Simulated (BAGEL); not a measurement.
# Si2NH6 (SMILES N[SiH][SiH3]): UHF/STO-3G (density fitting with qzvpp-jkfit)

What is the vertical doublet–quartet gap of Si2NH6 at UHF/STO-3G (density fitting with qzvpp-jkfit)? 

Program for the calculation: BAGEL 1.2.2.

1 further run of the same task is left out (set aside as unsound or not needed). Runs told in other sessions of the task aren't counted.

## Step 1: The molecule

Si2NH6: 9 atoms, total charge 0, spin state doublet. As SMILES, `N[SiH][SiH3]`. The coordinates come from a PBE0-D4/def2-TZVP relaxation. This is one conformer, not always the lowest.

Bond lengths: N1–Si2 1.725 Å, Si2–Si3 2.338 Å, N1–H4 1.007 Å, N1–H5 1.007 Å, Si2–H6 1.494 Å, Si3–H7 1.491 Å, Si3–H8 1.490 Å, Si3–H9 1.488 Å. Some angles: N1–Si2–Si3 110.8°, N1–Si2–H6 105.7°, Si3–Si2–H6 112.7°, Si2–N1–H4 121.0°, Si2–N1–H5 120.5°, Si2–Si3–H7 114.8°, Si2–Si3–H8 108.4°, Si2–Si3–H9 108.6°, H4–N1–H5 111.4°, H7–Si3–H8 107.8°.

## Step 2: A single-point energy at UHF/STO-3G (density fitting with qzvpp-jkfit)

File calc.json:

```json
{ "bagel": [

{
  "title": "molecule",
  "basis": "sto-3g",
  "df_basis": "qzvpp-jkfit",
  "angstrom": true,
  "geometry": [
    { "atom": "N", "xyz": [      -0.800100,       0.840300,      -1.401300 ] },
    { "atom": "Si", "xyz": [      -0.412600,       0.902100,       0.278900 ] },
    { "atom": "Si", "xyz": [       0.627800,      -1.077000,       0.962500 ] },
    { "atom": "H", "xyz": [      -1.356700,       0.089900,      -1.777700 ] },
    { "atom": "H", "xyz": [      -0.920900,       1.689300,      -1.930000 ] },
    { "atom": "H", "xyz": [       0.461600,       2.102100,       0.448200 ] },
    { "atom": "H", "xyz": [       1.938500,      -1.353900,       0.307200 ] },
    { "atom": "H", "xyz": [      -0.282400,      -2.217000,       0.659800 ] },
    { "atom": "H", "xyz": [       0.833300,      -1.021900,       2.435300 ] }
  ]
},

{
  "title": "uhf",
  "nopen": 1
},

{
  "title": "print",
  "file": "orbitals.molden",
  "orbitals": true
}

]}
```

Started as:

```
$ BAGEL_NUM_THREADS=1 BAGEL calc.json > calc.out
```

The log of the run:

```text
* using 1 threads per process

  ===============================================================
  ===============================================================

  *** Geometry ***

  { "atom" : "N", "xyz" : [     -1.511970,      1.587937,     -2.648073 ] },
  { "atom" : "Si", "xyz" : [     -0.779701,      1.704722,      0.527045 ] },
  { "atom" : "Si", "xyz" : [      1.186370,     -2.035235,      1.818861 ] },
  { "atom" : "H", "xyz" : [     -2.563791,      0.169886,     -3.359366 ] },
  { "atom" : "H", "xyz" : [     -1.740249,      3.192314,     -3.647171 ] },
  { "atom" : "H", "xyz" : [      0.872298,      3.972393,      0.846975 ] },
  { "atom" : "H", "xyz" : [      3.663234,     -2.558500,      0.580524 ] },
  { "atom" : "H", "xyz" : [     -0.533659,     -4.189523,      1.246841 ] },
  { "atom" : "H", "xyz" : [      1.574709,     -1.931111,      4.602050 ] },

  Number of auxiliary basis functions:      441

  Since a DF basis is specified, we compute 2- and 3-index integrals:
    o Being stored without compression. Storage requirement is 0.003 GB

  Number of basis functions:       29
  Number of electrons      :       41

    * METHOD: MOLECULE                             0.11

  *** Open-shell HF ***

  === Nuclear Repulsion ===
   142.9431639326

      * DIIS with orbital gradients will be used.

  === UHF iteration (sto-3g) ===
      0       -628.36159900          0.01835762           0.02
      1       -628.39442498          0.00511428           0.03
      2       -628.39857971          0.00217259           0.03
      3       -628.39930173          0.00090631           0.02
      4       -628.39968940          0.00024506           0.02
      5       -628.39974191          0.00004577           0.03
      6       -628.39974763          0.00001649           0.02
      7       -628.39974928          0.00000788           0.02
      8       -628.39974969          0.00000259           0.02
      9       -628.39974974          0.00000054           0.03
     10       -628.39974974          0.00000024           0.02
     11       -628.39974974          0.00000009           0.03
     12       -628.39974974          0.00000003           0.02
     13       -628.39974974          0.00000001           0.03
     14       -628.39974974          0.00000001           0.03
    * SCF iteration converged.

    * S^2 (UHF) is 0.7521

    * Permanent dipole moment:
           (    0.507474,    -0.204966,    -0.024523) a.u.

    * METHOD: UHF                                  0.42

    * METHOD: PRINT                                0.00

  ===============================================================
```

Wall time 0.68 s (1 thread of Arm Neoverse V2, shared host).

## Step 3: The quartet

File job.json:

```json
{ "bagel" : [

{
  "title" : "molecule",
  "basis" : "sto-3g",
  "df_basis" : "qzvpp-jkfit",
  "angstrom" : true,
  "geometry" : [
    { "atom" : "N", "xyz" : [      -0.800100,       0.840300,      -1.401300 ] },
    { "atom" : "Si", "xyz" : [      -0.412600,       0.902100,       0.278900 ] },
    { "atom" : "Si", "xyz" : [       0.627800,      -1.077000,       0.962500 ] },
    { "atom" : "H", "xyz" : [      -1.356700,       0.089900,      -1.777700 ] },
    { "atom" : "H", "xyz" : [      -0.920900,       1.689300,      -1.930000 ] },
    { "atom" : "H", "xyz" : [       0.461600,       2.102100,       0.448200 ] },
    { "atom" : "H", "xyz" : [       1.938500,      -1.353900,       0.307200 ] },
    { "atom" : "H", "xyz" : [      -0.282400,      -2.217000,       0.659800 ] },
    { "atom" : "H", "xyz" : [       0.833300,      -1.021900,       2.435300 ] }
  ]
},

{
  "title" : "uhf",
  "nopen" : 3
},

{
  "title" : "print",
  "file" : "orbitals.molden",
  "orbitals" : true
}

]}
```

Started as:

```
$ BAGEL_NUM_THREADS=1 BAGEL job.json > job.out
```

The log of the run:

```text
* using 1 threads per process

  ===============================================================
  ===============================================================

  *** Geometry ***

  { "atom" : "N", "xyz" : [     -1.511970,      1.587937,     -2.648073 ] },
  { "atom" : "Si", "xyz" : [     -0.779701,      1.704722,      0.527045 ] },
  { "atom" : "Si", "xyz" : [      1.186370,     -2.035235,      1.818861 ] },
  { "atom" : "H", "xyz" : [     -2.563791,      0.169886,     -3.359366 ] },
  { "atom" : "H", "xyz" : [     -1.740249,      3.192314,     -3.647171 ] },
  { "atom" : "H", "xyz" : [      0.872298,      3.972393,      0.846975 ] },
  { "atom" : "H", "xyz" : [      3.663234,     -2.558500,      0.580524 ] },
  { "atom" : "H", "xyz" : [     -0.533659,     -4.189523,      1.246841 ] },
  { "atom" : "H", "xyz" : [      1.574709,     -1.931111,      4.602050 ] },

  Number of auxiliary basis functions:      441

  Since a DF basis is specified, we compute 2- and 3-index integrals:
    o Being stored without compression. Storage requirement is 0.003 GB

  Number of basis functions:       29
  Number of electrons      :       41

    * METHOD: MOLECULE                             0.12

  *** Open-shell HF ***

  === Nuclear Repulsion ===
   142.9431639326

      * DIIS with orbital gradients will be used.

  === UHF iteration (sto-3g) ===
      0       -627.92478817          0.02148614           0.03
      1       -628.00360527          0.01022038           0.03
      2       -628.02668684          0.00428868           0.03
      3       -628.03453676          0.00258444           0.03
      4       -628.04153472          0.00103270           0.03
      5       -628.04322825          0.00054435           0.03
      6       -628.04373485          0.00017444           0.03
      7       -628.04376871          0.00006613           0.03
      8       -628.04377726          0.00003239           0.03
      9       -628.04377937          0.00001315           0.03
     10       -628.04377963          0.00000491           0.03
     11       -628.04377966          0.00000181           0.03
     12       -628.04377966          0.00000099           0.03
     13       -628.04377966          0.00000046           0.03
     14       -628.04377966          0.00000020           0.03
     15       -628.04377966          0.00000010           0.03
     16       -628.04377966          0.00000006           0.03
     17       -628.04377966          0.00000003           0.03
     18       -628.04377966          0.00000001           0.03
     19       -628.04377966          0.00000001           0.03
    * SCF iteration converged.

    * S^2 (UHF) is 3.7522

    * Permanent dipole moment:
           (    0.555230,    -0.072238,    -0.251895) a.u.

    * METHOD: UHF                                  0.58

    * METHOD: PRINT                                0.00

  ===============================================================
```

It took 0.84 s on 1 thread of Arm Neoverse V2, shared host.

## Step 4: What came out

At UHF/STO-3G (density fitting with qzvpp-jkfit):

```
                                        quantity          value
                           doublet: total energy  -628.39975 Eh
                          doublet: dipole moment         1.39 D
                                   doublet: ⟨S²⟩          0.752
                           quartet: total energy  -628.04378 Eh
                          quartet: dipole moment         1.56 D
                                   quartet: ⟨S²⟩          3.752
vertical energy of the quartet above the doublet       9.686 eV
```

In words: At this shape the quartet lies 9.69 eV (935 kJ/mol) above the doublet. In a minimal basis such a difference can be off by several eV, whatever the method.
